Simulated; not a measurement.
# Molecular dynamics of FH₄Si

Input:

```yaml
crystal:
  periodic: [false, false, false]
  atoms:
    - { symbol: H, position_ang: [-1.1712, 0.5195, 0.3243] }
    - { symbol: Si, position_ang: [0.5505, -0.1845, 0.0858] }
    - { symbol: F, position_ang: [0.3524, -0.328, -1.5111] }
    - { symbol: H, position_ang: [-2.1043, 0.8016, 0.2625] }
    - { symbol: H, position_ang: [1.6607, 0.7266, 0.26] }
    - { symbol: H, position_ang: [0.7118, -1.5352, 0.5784] }
magnetization:
  spin_polarized: true
  initial_magnetization: 1
basis:
  gaussian: { orbitals: "6-31G*" }
hamiltonian:
  xc: pbe
md:
  timestep: 0.5
  n_steps: 150
  ensemble: nve
  temperature: 1000.0
  initial_velocities: maxwell_boltzmann
  seed: 32851
```

Launched with:

```bash
$ dft run input.yaml --threads 1 --pin off --max-ram 2048MiB --backend cpu --events-out ev --progress --plain --runs-dir out
```

It starts from a rough guess of a transition structure, not a stationary point.

Output, in part (one step line in 2, the closing report, with atoms numbered from 0):

```
md step     0: t =     0.00 fs  T =  1000.0 K  F+E_penalty+E_count = -10650.34676413 eV  E_kin = 0.517040 eV  conserved = -10649.82972414 eV  (25 SCF iters)
md step     2: t =     1.00 fs  T =  1066.0 K  F+E_penalty+E_count = -10650.38087402 eV  E_kin = 0.551186 eV  conserved = -10649.82968790 eV  (27 SCF iters)
md step     4: t =     2.00 fs  T =  1114.0 K  F+E_penalty+E_count = -10650.40613473 eV  E_kin = 0.575976 eV  conserved = -10649.83015849 eV  (27 SCF iters)
md step     6: t =     3.00 fs  T =  1099.1 K  F+E_penalty+E_count = -10650.39905880 eV  E_kin = 0.568288 eV  conserved = -10649.83077046 eV  (27 SCF iters)
md step     8: t =     4.00 fs  T =   996.9 K  F+E_penalty+E_count = -10650.34384367 eV  E_kin = 0.515417 eV  conserved = -10649.82842626 eV  (27 SCF iters)
md step    10: t =     5.00 fs  T =   986.8 K  F+E_penalty+E_count = -10650.33931604 eV  E_kin = 0.510204 eV  conserved = -10649.82911208 eV  (27 SCF iters)
md step    12: t =     6.00 fs  T =   995.9 K  F+E_penalty+E_count = -10650.34658166 eV  E_kin = 0.514943 eV  conserved = -10649.83163911 eV  (27 SCF iters)
md step    14: t =     7.00 fs  T =   808.1 K  F+E_penalty+E_count = -10650.24788675 eV  E_kin = 0.417818 eV  conserved = -10649.83006899 eV  (27 SCF iters)
md step    16: t =     8.00 fs  T =   564.0 K  F+E_penalty+E_count = -10650.11973258 eV  E_kin = 0.291634 eV  conserved = -10649.82809822 eV  (28 SCF iters)
md step    18: t =     9.00 fs  T =   488.9 K  F+E_penalty+E_count = -10650.08022446 eV  E_kin = 0.252786 eV  conserved = -10649.82743889 eV  (27 SCF iters)
md step    20: t =    10.00 fs  T =   658.6 K  F+E_penalty+E_count = -10650.16923566 eV  E_kin = 0.340508 eV  conserved = -10649.82872803 eV  (28 SCF iters)
md step    22: t =    11.00 fs  T =   911.7 K  F+E_penalty+E_count = -10650.30367064 eV  E_kin = 0.471396 eV  conserved = -10649.83227426 eV  (28 SCF iters)
md step    24: t =    12.00 fs  T =   924.4 K  F+E_penalty+E_count = -10650.30909916 eV  E_kin = 0.477932 eV  conserved = -10649.83116697 eV  (26 SCF iters)
md step    26: t =    13.00 fs  T =   915.7 K  F+E_penalty+E_count = -10650.29906935 eV  E_kin = 0.473464 eV  conserved = -10649.82560537 eV  (27 SCF iters)
md step    28: t =    14.00 fs  T =  1291.3 K  F+E_penalty+E_count = -10650.50064078 eV  E_kin = 0.667671 eV  conserved = -10649.83296971 eV  (26 SCF iters)
md step    30: t =    15.00 fs  T =  1460.7 K  F+E_penalty+E_count = -10650.58783040 eV  E_kin = 0.755232 eV  conserved = -10649.83259858 eV  (26 SCF iters)
md step    32: t =    16.00 fs  T =  1333.3 K  F+E_penalty+E_count = -10650.51870854 eV  E_kin = 0.689378 eV  conserved = -10649.82933007 eV  (27 SCF iters)
md step    34: t =    17.00 fs  T =  1250.3 K  F+E_penalty+E_count = -10650.47435664 eV  E_kin = 0.646445 eV  conserved = -10649.82791121 eV  (28 SCF iters)
md step    36: t =    18.00 fs  T =  1379.1 K  F+E_penalty+E_count = -10650.54219173 eV  E_kin = 0.713048 eV  conserved = -10649.82914371 eV  (28 SCF iters)
md step    38: t =    19.00 fs  T =  1563.2 K  F+E_penalty+E_count = -10650.64119275 eV  E_kin = 0.808212 eV  conserved = -10649.83298110 eV  (25 SCF iters)
md step    40: t =    20.00 fs  T =  1478.8 K  F+E_penalty+E_count = -10650.59479291 eV  E_kin = 0.764589 eV  conserved = -10649.83020375 eV  (26 SCF iters)
md step    42: t =    21.00 fs  T =  1452.7 K  F+E_penalty+E_count = -10650.57841307 eV  E_kin = 0.751117 eV  conserved = -10649.82729593 eV  (27 SCF iters)
md step    44: t =    22.00 fs  T =  1674.4 K  F+E_penalty+E_count = -10650.69977552 eV  E_kin = 0.865713 eV  conserved = -10649.83406272 eV  (27 SCF iters)
md step    46: t =    23.00 fs  T =  1561.2 K  F+E_penalty+E_count = -10650.63839701 eV  E_kin = 0.807214 eV  conserved = -10649.83118263 eV  (27 SCF iters)
md step    48: t =    24.00 fs  T =  1276.0 K  F+E_penalty+E_count = -10650.48755554 eV  E_kin = 0.659765 eV  conserved = -10649.82779099 eV  (30 SCF iters)
md step    50: t =    25.00 fs  T =  1189.4 K  F+E_penalty+E_count = -10650.44232898 eV  E_kin = 0.614947 eV  conserved = -10649.82738231 eV  (30 SCF iters)
md step    52: t =    26.00 fs  T =  1351.8 K  F+E_penalty+E_count = -10650.52888659 eV  E_kin = 0.698946 eV  conserved = -10649.82994063 eV  (28 SCF iters)
md step    54: t =    27.00 fs  T =  1474.3 K  F+E_penalty+E_count = -10650.59556956 eV  E_kin = 0.762291 eV  conserved = -10649.83327821 eV  (27 SCF iters)
md step    56: t =    28.00 fs  T =  1322.6 K  F+E_penalty+E_count = -10650.51153361 eV  E_kin = 0.683856 eV  conserved = -10649.82767723 eV  (28 SCF iters)
md step    58: t =    29.00 fs  T =  1428.3 K  F+E_penalty+E_count = -10650.56647291 eV  E_kin = 0.738484 eV  conserved = -10649.82798936 eV  (28 SCF iters)
md step    60: t =    30.00 fs  T =  1761.4 K  F+E_penalty+E_count = -10650.74454409 eV  E_kin = 0.910736 eV  conserved = -10649.83380765 eV  (27 SCF iters)
md step    62: t =    31.00 fs  T =  1754.0 K  F+E_penalty+E_count = -10650.73786763 eV  E_kin = 0.906865 eV  conserved = -10649.83100219 eV  (27 SCF iters)
md step    64: t =    32.00 fs  T =  1591.7 K  F+E_penalty+E_count = -10650.65169440 eV  E_kin = 0.822968 eV  conserved = -10649.82872672 eV  (28 SCF iters)
md step    66: t =    33.00 fs  T =  1548.5 K  F+E_penalty+E_count = -10650.62905929 eV  E_kin = 0.800628 eV  conserved = -10649.82843151 eV  (27 SCF iters)
md step    68: t =    34.00 fs  T =  1661.8 K  F+E_penalty+E_count = -10650.68975927 eV  E_kin = 0.859195 eV  conserved = -10649.83056443 eV  (27 SCF iters)
md step    70: t =    35.00 fs  T =  1701.9 K  F+E_penalty+E_count = -10650.71273046 eV  E_kin = 0.879957 eV  conserved = -10649.83277357 eV  (27 SCF iters)
md step    72: t =    36.00 fs  T =  1578.1 K  F+E_penalty+E_count = -10650.64253081 eV  E_kin = 0.815943 eV  conserved = -10649.82658761 eV  (27 SCF iters)
md step    74: t =    37.00 fs  T =  1790.6 K  F+E_penalty+E_count = -10650.75679327 eV  E_kin = 0.925792 eV  conserved = -10649.83100109 eV  (28 SCF iters)
md step    76: t =    38.00 fs  T =  1983.1 K  F+E_penalty+E_count = -10650.85948892 eV  E_kin = 1.025365 eV  conserved = -10649.83412387 eV  (27 SCF iters)
md step    78: t =    39.00 fs  T =  1766.8 K  F+E_penalty+E_count = -10650.74342884 eV  E_kin = 0.913529 eV  conserved = -10649.82990001 eV  (26 SCF iters)
md step    80: t =    40.00 fs  T =  1507.5 K  F+E_penalty+E_count = -10650.60700423 eV  E_kin = 0.779435 eV  conserved = -10649.82756914 eV  (28 SCF iters)
md step    82: t =    41.00 fs  T =  1477.9 K  F+E_penalty+E_count = -10650.59240029 eV  E_kin = 0.764148 eV  conserved = -10649.82825279 eV  (29 SCF iters)
md step    84: t =    42.00 fs  T =  1593.5 K  F+E_penalty+E_count = -10650.65563878 eV  E_kin = 0.823909 eV  conserved = -10649.83172982 eV  (27 SCF iters)
md step    86: t =    43.00 fs  T =  1507.1 K  F+E_penalty+E_count = -10650.61147597 eV  E_kin = 0.779214 eV  conserved = -10649.83226236 eV  (27 SCF iters)
md step    88: t =    44.00 fs  T =  1302.1 K  F+E_penalty+E_count = -10650.49830859 eV  E_kin = 0.673222 eV  conserved = -10649.82508671 eV  (28 SCF iters)
md step    90: t =    45.00 fs  T =  1536.8 K  F+E_penalty+E_count = -10650.62615265 eV  E_kin = 0.794573 eV  conserved = -10649.83157995 eV  (28 SCF iters)
md step    92: t =    46.00 fs  T =  1715.2 K  F+E_penalty+E_count = -10650.71959711 eV  E_kin = 0.886852 eV  conserved = -10649.83274548 eV  (27 SCF iters)
md step    94: t =    47.00 fs  T =  1595.6 K  F+E_penalty+E_count = -10650.65457977 eV  E_kin = 0.824978 eV  conserved = -10649.82960200 eV  (28 SCF iters)
md step    96: t =    48.00 fs  T =  1477.1 K  F+E_penalty+E_count = -10650.59223064 eV  E_kin = 0.763735 eV  conserved = -10649.82849517 eV  (27 SCF iters)
md step    98: t =    49.00 fs  T =  1511.1 K  F+E_penalty+E_count = -10650.61052788 eV  E_kin = 0.781282 eV  conserved = -10649.82924586 eV  (28 SCF iters)
md step   100: t =    50.00 fs  T =  1606.9 K  F+E_penalty+E_count = -10650.66280313 eV  E_kin = 0.830854 eV  conserved = -10649.83194961 eV  (28 SCF iters)
md step   102: t =    51.00 fs  T =  1532.1 K  F+E_penalty+E_count = -10650.62251607 eV  E_kin = 0.792182 eV  conserved = -10649.83033435 eV  (27 SCF iters)
md step   104: t =    52.00 fs  T =  1549.1 K  F+E_penalty+E_count = -10650.62701603 eV  E_kin = 0.800925 eV  conserved = -10649.82609146 eV  (31 SCF iters)
md step   106: t =    53.00 fs  T =  1929.5 K  F+E_penalty+E_count = -10650.83186591 eV  E_kin = 0.997646 eV  conserved = -10649.83422012 eV  (28 SCF iters)
md step   108: t =    54.00 fs  T =  1987.1 K  F+E_penalty+E_count = -10650.86012921 eV  E_kin = 1.027430 eV  conserved = -10649.83269909 eV  (27 SCF iters)
md step   110: t =    55.00 fs  T =  1724.4 K  F+E_penalty+E_count = -10650.72033083 eV  E_kin = 0.891578 eV  conserved = -10649.82875293 eV  (28 SCF iters)
md step   112: t =    56.00 fs  T =  1549.6 K  F+E_penalty+E_count = -10650.62881008 eV  E_kin = 0.801185 eV  conserved = -10649.82762541 eV  (29 SCF iters)
md step   114: t =    57.00 fs  T =  1597.0 K  F+E_penalty+E_count = -10650.65528379 eV  E_kin = 0.825733 eV  conserved = -10649.82955079 eV  (28 SCF iters)
md step   116: t =    58.00 fs  T =  1643.9 K  F+E_penalty+E_count = -10650.68304121 eV  E_kin = 0.849955 eV  conserved = -10649.83308608 eV  (27 SCF iters)
md step   118: t =    59.00 fs  T =  1415.4 K  F+E_penalty+E_count = -10650.56049217 eV  E_kin = 0.731798 eV  conserved = -10649.82869374 eV  (26 SCF iters)
md step   120: t =    60.00 fs  T =  1379.1 K  F+E_penalty+E_count = -10650.53965009 eV  E_kin = 0.713032 eV  conserved = -10649.82661817 eV  (28 SCF iters)
md step   122: t =    61.00 fs  T =  1681.5 K  F+E_penalty+E_count = -10650.70280572 eV  E_kin = 0.869388 eV  conserved = -10649.83341819 eV  (27 SCF iters)
md step   124: t =    62.00 fs  T =  1710.8 K  F+E_penalty+E_count = -10650.71557291 eV  E_kin = 0.884539 eV  conserved = -10649.83103419 eV  (27 SCF iters)
md step   126: t =    63.00 fs  T =  1581.2 K  F+E_penalty+E_count = -10650.64630664 eV  E_kin = 0.817518 eV  conserved = -10649.82878831 eV  (28 SCF iters)
md step   128: t =    64.00 fs  T =  1546.8 K  F+E_penalty+E_count = -10650.62876867 eV  E_kin = 0.799735 eV  conserved = -10649.82903411 eV  (27 SCF iters)
md step   130: t =    65.00 fs  T =  1594.1 K  F+E_penalty+E_count = -10650.65538979 eV  E_kin = 0.824210 eV  conserved = -10649.83117994 eV  (27 SCF iters)
md step   132: t =    66.00 fs  T =  1496.4 K  F+E_penalty+E_count = -10650.60651429 eV  E_kin = 0.773714 eV  conserved = -10649.83280002 eV  (27 SCF iters)
md step   134: t =    67.00 fs  T =  1220.4 K  F+E_penalty+E_count = -10650.45695418 eV  E_kin = 0.631018 eV  conserved = -10649.82593643 eV  (27 SCF iters)
md step   136: t =    68.00 fs  T =  1385.5 K  F+E_penalty+E_count = -10650.54526686 eV  E_kin = 0.716353 eV  conserved = -10649.82891419 eV  (25 SCF iters)
md step   138: t =    69.00 fs  T =  1741.5 K  F+E_penalty+E_count = -10650.73476757 eV  E_kin = 0.900412 eV  conserved = -10649.83435594 eV  (26 SCF iters)
md step   140: t =    70.00 fs  T =  1701.8 K  F+E_penalty+E_count = -10650.71068326 eV  E_kin = 0.879894 eV  conserved = -10649.83078951 eV  (27 SCF iters)
md step   142: t =    71.00 fs  T =  1528.9 K  F+E_penalty+E_count = -10650.61862447 eV  E_kin = 0.790517 eV  conserved = -10649.82810701 eV  (28 SCF iters)
md step   144: t =    72.00 fs  T =  1523.0 K  F+E_penalty+E_count = -10650.61572182 eV  E_kin = 0.787447 eV  conserved = -10649.82827484 eV  (28 SCF iters)
md step   146: t =    73.00 fs  T =  1656.0 K  F+E_penalty+E_count = -10650.68758430 eV  E_kin = 0.856201 eV  conserved = -10649.83138313 eV  (26 SCF iters)
md step   148: t =    74.00 fs  T =  1607.9 K  F+E_penalty+E_count = -10650.66404156 eV  E_kin = 0.831364 eV  conserved = -10649.83267760 eV  (26 SCF iters)
md step   150: t =    75.00 fs  T =  1390.5 K  F+E_penalty+E_count = -10650.54421865 eV  E_kin = 0.718968 eV  conserved = -10649.82525016 eV  (26 SCF iters)
Total energy: -10650.54425694 eV, -391.4002822445 hartree
Atom 0 at    -5.668161     0.972804    -0.512775 Å, force    -2.077035    -2.636508    -2.033732 eV/Å
Atom 1 at     0.917265    -0.225294     0.074019 Å, force     1.615336    -0.970064    -1.428194 eV/Å
Atom 2 at     0.213098    -0.259267    -1.426889 Å, force     0.218527     0.150750     0.766020 eV/Å
Atom 3 at    -5.315452     1.420389    -0.167470 Å, force     2.077061     2.636567     2.033775 eV/Å
Atom 4 at     2.408506    -0.987337    -0.146248 Å, force    -1.650623     0.942251     0.412912 eV/Å
Atom 5 at     0.078768    -1.052213     0.992755 Å, force    -0.183265    -0.122996     0.249219 eV/Å
Dipole moment:     0.041930     0.034242     0.266228 e Å
```

The run went to its last step. The conserved energy stayed within 0.82 meV per atom of its start (net change 0.75 meV per atom), so the integration is sound. The system heated up, since it started high on the potential surface and ran downhill. A run of 0.075 ps of so small a system gives no equilibrium averages.

The step under study would form H1–H4 and break H1–Si2. These pairs go: H1–H4 0.98 → 0.67 Å, H1–Si2 1.88 → 6.72 Å. In the last frame they stand as after the step (other bonds may differ from the relaxed reactants and products). It ends as FH2Si + H2. Pairs count as bonded within 1.25 times the sum of covalent radii (0.12 Å more for H–H).

Last frame:

```xyz
6
Properties=species:S:1:pos:R:3
H -5.668 0.973 -0.513
Si 0.917 -0.225 0.074
F 0.213 -0.259 -1.427
H -5.316 1.420 -0.168
H 2.409 -0.987 -0.146
H 0.079 -1.052 0.993
```

Run time: 3.3 min on 1 thread of Arm Neoverse V1 (shared host), peak memory 0.097 GiB.
